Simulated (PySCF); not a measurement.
Predicted microwave data (CAM-B3LYP/def2-SVPD in PySCF (dipole) on a GFN2-xTB geometry, gas phase) for one isomer of C4H5NO:

| Quantity | Value |
| --- | --- |
| Rotational constants | A = 9453, B = 3572, C = 2635 MHz |
| Dipole components | \|μa\| = 0.15 D, \|μb\| = 1.38 D, \|μc\| = 0.02 D |
| Inertial defect | -3.13 u·Å² |
| κ | -0.73 |

Question: Which structure is it? (One computed conformer of each.)
A. `C[C@@]1(C#N)CO1`
B. `[O:1]=[CH:2][NH:3][CH:4]1[CH:5]=[CH:6]1` with O1–C2–N3–C4 0°, C2–N3–C4–C5 150°
C. `[CH:1]#[C:2][C:3](=[O:4])[NH:5][CH3:6]` with C2–C3–N5–C6 180°
D. `Cc1cocn1` (4-methyloxazole)

Answer: D. It is Cc1cocn1, an asymmetric top. The candidates at the same level (rigid rotor, commonest isotopes):

| SMILES | A (MHz) | B (MHz) | C (MHz) | μa (D) | μb (D) | μc (D) | Δ (u·Å²) | point group | rotor |
| --- | --- | --- | --- | --- | --- | --- | --- | --- | --- |
| C#CC(=O)NC | 9036 | 2374 | 1903 | 0.21 | 3.98 | 0.00 | -3.19 | Cs | asymmetric top |
| C[C@@]1(C#N)CO1 | 6061 | 3300 | 2513 | 3.31 | 1.30 | 1.82 | -35.42 | C1 | asymmetric top |
| Cc1cocn1 | 9453 | 3572 | 2635 | 0.15 | 1.38 | 0.02 | -3.13 | – | asymmetric top |
| O=CNC1C=C1 | 12877 | 2093 | 2019 | 3.52 | 2.84 | 0.00 | -30.40 | Cs | near-prolate asymmetric top |

`C#CC(=O)NC` has B 34 % too low; `O=CNC1C=C1` has B 41 % too low; `C[C@@]1(C#N)CO1` has A 36 % too low. No structure here is proved a minimum.

Run times: 4 timed runs behind this (TDDFT CAM-B3LYP/def2-SVPD; inputs of 11 atoms) took 13 to 21 s of wall time each, on one thread of Intel Xeon 6975P-C or Intel Xeon Platinum 8375C (where recorded). Some hosts were shared with other jobs.
